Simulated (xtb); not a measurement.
C3H8, triplet, at the geometry of the source list (a higher spin typed on purpose: for a closed-shell molecule this is an excited state). Under xtb's default electronic smearing, the upper unpaired electron is spread over two nearly degenerate orbitals (occupations 0.64 and 0.35), so the results are those of a smeared state, not of one pure triplet configuration.

The xtb input:
```
$ xtb mol.xyz --gfn 1 --uhf 2 --alpb ether --json

# file mol.xyz
11

C      1.12840000     0.51630000    -0.31860000
C      0.13190000    -0.60600000    -0.05960000
C     -1.22700000    -0.06370000     0.36310000
H      2.09270000     0.11340000    -0.61920000
H      0.76850000     1.17070000    -1.10960000
H      1.27120000     1.11390000     0.57910000
H      0.52000000    -1.26200000     0.72310000
H      0.01720000    -1.20520000    -0.96590000
H     -1.92660000    -0.87630000     0.54410000
H     -1.13690000     0.52100000     1.27610000
H     -1.63960000     0.57770000    -0.41260000
```

Give the dipole moment at the level GFN1-xTB with ALPB(ether) (xtb 6.7.1).

0.97 D

What total energy does GFN1-xTB with ALPB(ether) give?

-10.3167 Eh

Give the Mulliken partial charges in atom order at the level GFN1-xTB with ALPB(ether).

C1 -0.02, C2 0.02, C3 -0.02, H4 -0.03, H5 -0.01, H6 -0.01, H7 0.05, H8 0.05, H9 -0.03, H10 -0.01, H11 -0.01
